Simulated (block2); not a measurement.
# DMRG/ANO-RCC-MB run of SiH3F (SiFH3), part 2 of 2

block2 0.5.4. Earlier steps stand in the parts before.

## 3. The distorted shape: the energy at DMRG/ANO-RCC-MB

integrals.py

```python
from pyscf import ao2mo, cc, dft, gto, mcscf, mp, scf
from pyscf.tools import fcidump

mol = gto.M(atom=[
    ("Si", (-1.681868, -0.010574, 0.372767)),
    ("F", (-1.670308, -0.030924, 1.978337)),
    ("H", (1.400270, 0.011030, -0.482220)),
    ("H", (-2.390448, 1.207136, 0.012977)),
    ("H", (-2.382318, -1.223804, -0.016433)),
], basis="ano-rcc-mb", charge=0, verbose=3, max_memory=2000)
print("basis functions          = %d" % (mol.nao))
mf = scf.RHF(mol)
mf.conv_tol = 1e-10
mf.max_cycle = 200
mf.kernel()
if not mf.converged:
    mf = mf.newton().run(mf.mo_coeff, mf.mo_occ)
print(f"SCF energy               = {mf.e_tot:.10f}")
# single-reference ladder for comparison
ref = mf
pt = mp.MP2(ref, frozen=6).run()
mycc = cc.CCSD(ref, frozen=6)
mycc.max_cycle = 150
mycc.kernel()
print(f"E(MP2)                   = {pt.e_tot:.10f}")
if mycc.converged:
    print("CCSD total energy        = %.10f" % (mycc.e_tot))
    print(f"CCSD(T) total energy     = {mycc.e_tot + mycc.ccsd_t():.10f}")
    print(f"T1                       = {mycc.get_t1_diagnostic():.4f}")
# a few density functionals on the same geometry and basis
ks = dft.RKS(mol, xc="m062x").set(conv_tol=1e-9, verbose=3).run()
if ks.converged:
    print(f"E(M06-2X)                = {ks.e_tot:.8f}")
ks = dft.RKS(mol, xc="hse06").set(conv_tol=1e-9, verbose=3).run()
if ks.converged:
    print("E(HSE06)                 = %.8f" % (ks.e_tot))
ks = dft.RKS(mol, xc="wb97x").set(conv_tol=1e-9, verbose=3).run()
if ks.converged:
    print(f"E(wB97X)                 = {ks.e_tot:.8f}")
# rotate to MP2 natural orbitals
occ_no, mo = mcscf.addons.make_natural_orbitals(mp.MP2(mf, frozen=6).run())
mf.mo_coeff = mo
# write the integrals of the correlated orbitals
cas = mcscf.CASCI(mf, 11, 14)
h1, ecore = cas.get_h1eff()
fcidump.from_integrals("FCIDUMP", h1, cas.get_h2eff(), 11, 14, nuc=ecore, ms=0)
# FCI check
ci = mcscf.CASCI(mf, 11, (7, 7))
ci.fix_spin_(ss=0)
ci.fcisolver.conv_tol = 1e-10
ci.fcisolver.max_cycle = 200
ci.kernel()
print(f"E(FCI)                   = {ci.e_tot:.10f}")
```

block.conf

```
sym c1
orbitals FCIDUMP
nelec 14
spin 0
irrep 1
occ 2 2 2 2 2 2 2 0 0 0 0
cbias 0.2
schedule
0 75 1E-09 1E-04
2 100 1E-09 1E-05
6 100 1E-10 0.0
end
maxiter 12
sweep_tol 1E-06
fiedler
mem 1g
num_thrds 1
prefix ./tmp
outputlevel 1
onepdm
```

On the command line:

```console
python integrals.py && block2main block.conf
```

Output:

```text
$ python integrals.py
basis functions          = 17
converged SCF energy = -389.655103576174
SCF energy               = -389.6551035762
E(RMP2) = -389.755375782071  E_corr = -0.10027220589706
E(SCS-RMP2) = -389.771059372009  E_corr = -0.115955795834153
E(CCSD) = -389.8195861186573  E_corr = -0.1644825424828573
E(MP2)                   = -389.7553757821
CCSD total energy        = -389.8195861187
CCSD(T) correction = -0.00738338298682877
CCSD(T) total energy     = -389.8269695016
T1                       = 0.0144
converged SCF energy = -390.683886624833
E(M06-2X)                = -390.68388662
converged SCF energy = -390.558318444949
E(HSE06)                 = -390.55831844
converged SCF energy = -390.70515640351
E(wB97X)                 = -390.70515640
E(RMP2) = -389.755375782071  E_corr = -0.10027220589706
E(SCS-RMP2) = -389.771059372009  E_corr = -0.115955795834153
CASCI E = -389.827154329320  E(CI) = -46.5885878220802  S^2 = 0.0000000
E(FCI)                   = -389.8271543293

$ block2main block.conf

********************************** INPUT START **********************************
sym                                                             c1
orbitals                                                   FCIDUMP
nelec                                                           14
spin                                                             0
irrep                                                            1
occ                                          2 2 2 2 2 2 2 0 0 0 0
cbias                                                          0.2
maxiter                                                         12
sweep_tol                                                    1E-06
fiedler
mem                                                             1g
num_thrds                                                        1
prefix                                                       ./tmp
outputlevel                                                      1
onepdm
schedule                  Sweep   0-   1 : Mmps =    75 Noise =    0.0001 DavTol =     1e-09
                          Sweep   2-   5 : Mmps =   100 Noise =     1e-05 DavTol =     1e-09
                          Sweep   6-  11 : Mmps =   100 Noise =         0 DavTol =     1e-10
********************************** INPUT END   **********************************

SPIN ADAPTED - REAL DOMAIN - DOUBLE PREC
qc mpo type =  QCTypes.Conventional
 UseMainStack = 0 MinDiskUsage = 1 MinMemUsage = 0 IBuf = 0 OBuf = 0
 FPCompression: prec = 1.00e-16 chunk = 1024
 IMain = 0 B / 66.8 MB DMain = 0 B / 343 MB ISeco = 0 B / 28.6 MB DSeco = 0 B / 515 MB
 OpenMP = 1 TBB = 0 BLIS = 0 MKL = NONE  SeqType = Tasked AlignType = None MKLIntLen = 4
 THREADING = 2 layers : Global | Operator BatchedGEMM
 NUMBER : Global = 1 Operator = 1 Quanta = 0 MKL = 1
 COMPLEX = 1 SINGLE-PREC = 1 KSYMM = 0
using fiedler reorder =  [ 7  6  9 10  3  4  8  5  2  0  1]
read integral finished 0.005378469009883702
integral sym error =            0
MinMPOMemUsage =  False
MPS =  CCRRRRRRRRR 0 2 < N=14 S=0 PG=0 >
GS INIT MPS BOND DIMS =       1     3    10    35    80    83    83    80    35    10     3     1
pre-mpo memory usage =  156 MB
build mpo start ...
build mpo finished ... Tread = 0.000 Twrite = 0.000 T = 0.006
simpl mpo start ...
simpl mpo finished ... Tread = 0.000 Twrite = 0.000 T = 0.018
GS MPO BOND DIMS =      16    23    34    49    68    68    49    34    23    16     1
build 1pdm mpo 0.05056660401169211
build identity mpo 0.051435260043945163
memory usage =  165 MB
para mpo finished 0.051961546996608377
env init finished 0.12593265902251005

Sweep =    0 | Direction =  forward | Bond dimension =   75 | Noise =  1.00e-04 | Dav threshold =  1.00e-09
Time elapsed =      0.675 | E =    -389.8043647110 | DW = 8.31075e-06

Sweep =    1 | Direction = backward | Bond dimension =   75 | Noise =  1.00e-04 | Dav threshold =  1.00e-09
Time elapsed =      1.197 | E =    -389.8269580765 | DE = -2.26e-02 | DW = 1.50378e-05

Sweep =    2 | Direction =  forward | Bond dimension =  100 | Noise =  1.00e-05 | Dav threshold =  1.00e-09
Time elapsed =      1.796 | E =    -389.8271302495 | DE = -1.72e-04 | DW = 7.58719e-06

Sweep =    3 | Direction = backward | Bond dimension =  100 | Noise =  1.00e-05 | Dav threshold =  1.00e-09
Time elapsed =      2.425 | E =    -389.8271505908 | DE = -2.03e-05 | DW = 6.44799e-06

Sweep =    4 | Direction =  forward | Bond dimension =  100 | Noise =  1.00e-05 | Dav threshold =  1.00e-09
Time elapsed =      3.003 | E =    -389.8271508221 | DE = -2.31e-07 | DW = 8.48575e-06

Sweep =    5 | Direction = backward | Bond dimension =  100 | Noise =  1.00e-05 | Dav threshold =  1.00e-09
Time elapsed =      3.628 | E =    -389.8271508372 | DE = -1.51e-08 | DW = 6.47653e-06

Sweep =    6 | Direction =  forward | Bond dimension =  100 | Noise =  0.00e+00 | Dav threshold =  1.00e-10
Time elapsed =      4.279 | E =    -389.8271509311 | DE = -9.38e-08 | DW = 6.22549e-06

Final canonical form =  LLLLLLLLLLC 9
DMRG Energy = -389.827150931062477
npdm string = ['(C+D)0']

Build NPDM MPO | Nsites =    11 | Nmaxops =  2 | SymbolFree = T | Cutoff = 0.00e+00
 Site =     0 /    11 .. L =        4 R =        1 M =            0 Tmid = 0.000 T = 0.000
 Site =     1 /    11 .. L =        4 R =       21 M =           21 Tmid = 0.000 T = 0.000
 Site =     2 /    11 .. L =        4 R =       19 M =           19 Tmid = 0.000 T = 0.000
 Site =     3 /    11 .. L =        4 R =       17 M =           17 Tmid = 0.000 T = 0.000
 Site =     4 /    11 .. L =        4 R =       15 M =           15 Tmid = 0.000 T = 0.000
 Site =     5 /    11 .. L =        4 R =       13 M =           13 Tmid = 0.000 T = 0.000
 Site =     6 /    11 .. L =        4 R =       11 M =           11 Tmid = 0.000 T = 0.000
 Site =     7 /    11 .. L =        4 R =        9 M =            9 Tmid = 0.000 T = 0.000
 Site =     8 /    11 .. L =        4 R =        7 M =            7 Tmid = 0.000 T = 0.000
 Site =     9 /    11 .. L =        4 R =        5 M =            5 Tmid = 0.000 T = 0.000
 Site =    10 /    11 .. L =        1 R =        4 M =            4 Tmid = 0.000 T = 0.000
Ttotal =      0.000

Expectation | Direction = backward | BRA bond dimension =  100 | KET bond dimension =  100
Time elapsed =      0.064
NPDM Sorting | Nsites =    11 | Nmaxops =  2 | DotSite = 2 | SymbolFree = T | Compressed = T | LowMem = F | Mem = 968 B
Ttotal =      0.000

DMRG OCC =   2.000 1.995 1.989 1.986 1.969 1.972 1.391 0.618 0.030 0.025 0.024
```

It took 22 s on 1 thread of Arm Neoverse V2, shared host; peak memory 0.19 GiB.

## 4. Summary of results

What follows sums up all 2 parts.

Level: DMRG/ANO-RCC-MB, 6 core orbitals frozen.

| quantity | value |
| --- | --- |
| run 1, DMRG/ANO-RCC-MB: total energy | -389.92917 Eh |
| run 1, DMRG/ANO-RCC-MB: T1 diagnostic of the CCSD step | 0.009 |
| distorted shape: total energy | -389.82715 Eh |
| distorted shape: T1 diagnostic of the CCSD step | 0.014 |
| energy change with the Si1–H3 bond stretched from 1.454 to 3.199 Å | 2.776 eV |

In words: With the Si1–H3 bond stretched from 1.454 to 3.199 Å the energy rises by 2.78 eV (268 kJ/mol). The first shape isn't relaxed at this level, so the change isn't measured from a minimum. The minimal basis adds a large error of its own. The basis (run 1, DMRG/ANO-RCC-MB) was made for a relativistic Hamiltonian, but the run is non-relativistic. The basis (distorted shape) was made for a relativistic Hamiltonian, but the run is non-relativistic.
